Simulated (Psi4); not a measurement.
# C2HF (fluoroacetylene): B3LYP/def2-TZVP (Cholesky decomposition, cholesky tolerance 1e-05, sweep point 7)

What is the vertical ionisation energy of C2HF (fluoroacetylene) at B3LYP/def2-TZVP (Cholesky decomposition, cholesky tolerance 1e-05, sweep point 7)? 

The results are computed with Psi4 1.11.

2 further runs of the same task are left out: 2 set aside as unsound or not needed.

## Step 1: The system as given

C2HF: 4 atoms, total charge 0, spin state singlet. As SMILES, `C#CF`. Geometry: relaxed at PBE0-D4/def2-TZVP.

Bond lengths: C1–C2 1.192 Å, C2–F3 1.270 Å, C1–H4 1.063 Å. Angles: C1–C2–F3 180.0°, C2–C1–H4 180.0°.

## Step 2: The energy at B3LYP/def2-TZVP (Cholesky decomposition, cholesky tolerance 1e-05, sweep point 7)

The input, calc.dat:

```
memory 1.6 GB

molecule system {
  0 1
  C     -0.361030     0.453110    -0.290220
  C      0.303270    -0.380840     0.243810
  F      1.010600    -1.269010     0.812300
  H     -0.952830     1.196740    -0.765890
  units angstrom
  symmetry c1
}

set {
  basis                def2-TZVP
  reference            rks
  puream               true
  scf_type             cd
  dft_radial_points    99
  dft_spherical_points 590
  cholesky_tolerance   1e-05
}

energy('b3lyp')
print_variables()
```

Started as:

```console
$ psi4 -n 1 calc.dat calc.out
```

calc.out:

```text
Psi4 1.11 release

   => Loading Basis Set <=

    Name: DEF2-TZVP
    Role: ORBITAL
    Keyword: BASIS

         ---------------------------------------------------------
                                   SCF
                              RKS Reference
                        1 Threads,   1525 MiB Core
         ---------------------------------------------------------

  ==> Geometry <==

    Molecular point group: c1
    Full point group: C1

    Geometry (in Angstrom), charge = 0, multiplicity = 1:

       Center              X                  Y                   Z               Mass
    ------------   -----------------  -----------------  -----------------  -----------------
         C           -0.759754931232     0.953853189597    -0.610710993063    12.000000000000
         C           -0.095454931232     0.119903189597    -0.076680993063    12.000000000000
         F            0.611875068768    -0.768266810403     0.491809006937    18.998403162730
         H           -1.351554931232     1.697483189597    -1.086380993063     1.007825032230

  Running in c1 symmetry.

  Rotational constants: A = 69620985.11834  B =      0.32715  C =      0.32715 [cm^-1]
  Rotational constants: A = 2087184625700.81079  B =   9807.69205  C =   9807.69201 [MHz]
  Nuclear repulsion =   55.832094169203366

  Charge       = 0
  Multiplicity = 1
  Electrons    = 22
  Nalpha       = 11
  Nbeta        = 11

  ==> Algorithm <==

  SCF Algorithm Type is CD.
  DIIS enabled.
  MOM disabled.
  Fractional occupation disabled.
  Guess Type is SAD.
  Energy threshold   = 1.00e-06
  Density threshold  = 1.00e-06
  Integral threshold = 1.00e-12

  ==> Primary Basis <==

  Basis Set: DEF2-TZVP
    Blend: DEF2-TZVP
    Number of shells: 37
    Number of basis functions: 99
    Number of Cartesian functions: 114
    Spherical Harmonics?: true
    Max angular momentum: 3

  ==> DFT Potential <==

   => LibXC <=

    Version 7.1.2

   => Composite Functional: B3LYP <=

    B3LYP Hyb-GGA Exchange-Correlation Functional

    Deriv               =              1
    GGA                 =           TRUE
    Meta                =          FALSE

    Exchange Hybrid     =           TRUE
    MP2 Hybrid          =          FALSE

   => Exchange Functionals <=

    0.0800   Slater exchange
    0.7200         Becke 88

   => Exact (HF) Exchange <=

    0.2000               HF

   => Correlation Functionals <=

    0.1900   Vosko, Wilk & Nusair (VWN5_RPA)
    0.8100   Lee, Yang & Parr

   => LibXC Density Thresholds  <==

    XC_HYB_GGA_XC_B3LYP:  1.00E-15

   => Molecular Quadrature <=

    Radial Scheme          =       TREUTLER
    Pruning Scheme         =           NONE
    Nuclear Scheme         =       TREUTLER

    Blocking Scheme        =         OCTREE
    BS radius alpha        =              1
    Pruning alpha          =              1
    Radial Points          =             99
    Spherical Points       =            590
    Total Points           =         224750
    Total Blocks           =           1681
    Max Points             =            256
    Max Functions          =             98
    Weights Tolerance      =       1.00E-15

  ==> Integral Setup <==

  ==> CDJK: Cholesky-decomposed J/K Matrices <==

    J tasked:                     Yes
    K tasked:                     Yes
    wK tasked:                     No
    Integrals threads:              1
    Memory [MiB]:                 606
    Algorithm:                   Core
    Integral Cache:              NONE
    Schwarz Cutoff:             1E-12
    Cholesky tolerance:      1.00E-05
    No. Cholesky vectors:         602

  Cached 100.0% of DFT collocation blocks in 0.525 [GiB].

  Minimum eigenvalue in the overlap matrix is 2.4623880573E-05.
  Reciprocal condition number of the overlap matrix is 4.2704124246E-06.
    Using symmetric orthogonalization.

  ==> Pre-Iterations <==

  SCF Guess: Superposition of Atomic Densities via on-the-fly atomic UHF (no occupation information).

   -------------------------
    Irrep   Nso     Nmo
   -------------------------
     A         99      99
   -------------------------
    Total      99      99
   -------------------------

  ==> Iterations <==

                        Total Energy        Delta E     RMS |[F,P]|

   @RKS iter SAD:  -176.16215007279717   -1.76162e+02   0.00000e+00
   @RKS iter   1:  -176.37715343485505   -2.15003e-01   7.28550e-03 DIIS/ADIIS
   @RKS iter   2:  -176.16962100169482    2.07532e-01   9.00013e-03 DIIS/ADIIS
   @RKS iter   3:  -176.57515505769078   -4.05534e-01   3.21435e-03 DIIS/ADIIS
   @RKS iter   4:  -176.62030078106426   -4.51457e-02   5.51716e-04 DIIS/ADIIS
   @RKS iter   5:  -176.62151333056696   -1.21255e-03   2.43271e-04 DIIS/ADIIS
   @RKS iter   6:  -176.62170110628929   -1.87776e-04   2.45512e-05 DIIS
   @RKS iter   7:  -176.62170392042023   -2.81413e-06   1.22795e-06 DIIS
   @RKS iter   8:  -176.62170392526636   -4.84613e-09   2.54685e-07 DIIS
  Energy and wave function converged.

  ==> Post-Iterations <==

   Electrons on quadrature grid:
      Ntotal   =   22.0000000036 ; deviation = 3.624e-09

    Orbital Energies [Eh]
    ---------------------

    Doubly Occupied:

       1A    -24.769402     2A    -10.270848     3A    -10.186194
       4A     -1.312163     5A     -0.776129     6A     -0.646357
       7A     -0.537113     8A     -0.533258     9A     -0.533258
      10A     -0.296368    11A     -0.296368

    Virtual:

      12A      0.032736    13A      0.047200    14A      0.047201
      15A      0.075463    16A      0.160861    17A      0.204414
      18A      0.204415    19A      0.233485    20A      0.301739
      21A      0.301745    22A      0.316524    23A      0.369535
      24A      0.539049    25A      0.570203    26A      0.570204
      27A      0.604674    28A      0.604676    29A      0.678025
      30A      0.823578    31A      0.823580    32A      0.861566
      33A      0.863352    34A      0.863353    35A      0.972445
      36A      1.084249    37A      1.182579    38A      1.182579
      39A      1.191491    40A      1.380624    41A      1.380625
      42A      1.521722    43A      1.558563    44A      1.558565
      45A      1.723812    46A      1.902405    47A      1.902405
      48A      1.971682    49A      2.170099    50A      2.170100
      51A      2.338972    52A      2.491712    53A      2.491713
      54A      2.520700    55A      2.520702    56A      2.534949
      57A      2.534950    58A      2.536394    59A      2.598884
      60A      2.683810    61A      2.683813    62A      2.884994
      63A      2.911924    64A      2.911925    65A      2.939531
      66A      2.939531    67A      3.035354    68A      3.035354
      69A      3.071489    70A      3.071489    71A      3.303355
      72A      3.303356    73A      3.374119    74A      3.636190
      75A      3.636191    76A      3.885236    77A      4.108052
      78A      4.108052    79A      4.244720    80A      4.555118
      81A      4.750014    82A      4.750020    83A      5.112843
      84A      5.318025    85A      6.794226    86A      6.794226
      87A      6.960865    88A      6.960865    89A      7.519368
      90A      7.519369    91A      7.641131    92A      8.246264
      93A      8.246265    94A      8.803360    95A      8.803361
      96A      8.963108    97A     22.248728    98A     23.137273
      99A     57.104263

    Final Occupation by Irrep:
              A
    DOCC [    11 ]
    NA   [    11 ]
    NB   [    11 ]

  @RKS Final Energy:  -176.62170392526636

   => Energetics <=

    Nuclear Repulsion Energy =             55.8320941692033657
    One-Electron Energy =                -352.0323475850965451
    Two-Electron Energy =                 137.0606980329245062
    DFT Exchange-Correlation Energy =     -17.4821485422976721
    Empirical Dispersion Energy =           0.0000000000000000
    VV10 Nonlocal Energy =                  0.0000000000000000
    Total Energy =                       -176.6217039252663596

Computation Completed

Properties will be evaluated at   0.000000,   0.000000,   0.000000 [a0]

Properties computed using the SCF density matrix

 Multipole Moments:

 ------------------------------------------------------------------------------------
     Multipole            Electronic (a.u.)      Nuclear  (a.u.)        Total (a.u.)
 ------------------------------------------------------------------------------------

 L = 1.  Multiply by 2.5417464519 to convert [e a0] to [Debye]
 Dipole X            :          1.7224968           -1.8442565           -0.1217597
 Dipole Y            :         -2.1629412            2.3160865            0.1531453
 Dipole Z            :          1.3845432           -1.4823992           -0.0978559
 Magnitude           :                                                    0.2187571

 ------------------------------------------------------------------------------------

	total time  =         12 seconds =       0.20 minutes

  Variable Map:
  ----------------------------------------------------------------------------
  "CURRENT ENERGY"              =>    -176.621703925266
  "CURRENT REFERENCE ENERGY"    =>    -176.621703925266
  "DD SOLVATION ENERGY"         =>       0.000000000000
  "DFT FUNCTIONAL TOTAL ENERGY" =>    -176.621703925266
  "DFT TOTAL ENERGY"            =>    -176.621703925266
  "DFT VV10 ENERGY"             =>       0.000000000000
  "DFT XC ENERGY"               =>     -17.482148542298
  "GRID ELECTRONS ALPHA"        =>      11.000000001812
  "GRID ELECTRONS BETA"         =>      11.000000001812
  "GRID ELECTRONS TOTAL"        =>      22.000000003624
  "NUCLEAR REPULSION ENERGY"    =>      55.832094169203
  "ONE-ELECTRON ENERGY"         =>    -352.032347585097
  "PCM POLARIZATION ENERGY"     =>       0.000000000000
  "PE ENERGY"                   =>       0.000000000000
  "SCF ITERATION ENERGY"        =>    -176.621703925266
  "SCF ITERATIONS"              =>       8.000000000000
  "SCF TOTAL ENERGY"            =>    -176.621703925266
  "TWO-ELECTRON ENERGY"         =>     137.060698032925
  "XC GRID RADIAL POINTS"       =>      99.000000000000
  "XC GRID SPHERICAL POINTS"    =>     590.000000000000
  "XC GRID TOTAL POINTS"        =>  224750.000000000000

  Array Variable Map:
  ----------------------------------------------------------------------------
  "CURRENT DIPOLE"              =>      -0.121759663419 ... -0.097855912904 1 by 3
  "SCF DIPOLE"                  =>      -0.121759663419 ... -0.097855912904 1 by 3
  "SCF TOTAL ENERGIES"          =>    -176.162150072797 ... -176.621703925266 1 by 9

    Psi4 run time: 0:00:11.80
```

Wall time 14 s (1 thread of AMD EPYC 7R43 (Zen 3), shared host); peak memory 0.78 GiB.

(Part 1 of 2 ends here.)
